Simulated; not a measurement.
Energy of Pt in the hypothetical β-W (A15) structure (space group No. 223) less that of fcc Pt, by level of theory

No measured value is used here.

```tsv
level (code)	value (meV/atom)
PBE	…
PBEsol	290
PBE-D3(BJ)	285
```

Q: Complete the blanks.

A: 
- PBE, value (meV/atom): 257

Density-functional levels without +SOC have no spin–orbit coupling. Each level is taken at its own relaxed cell. The program's density-functional and Hartree–Fock values are scalar-relativistic unless marked +SOC, with PAW data made under PBE.
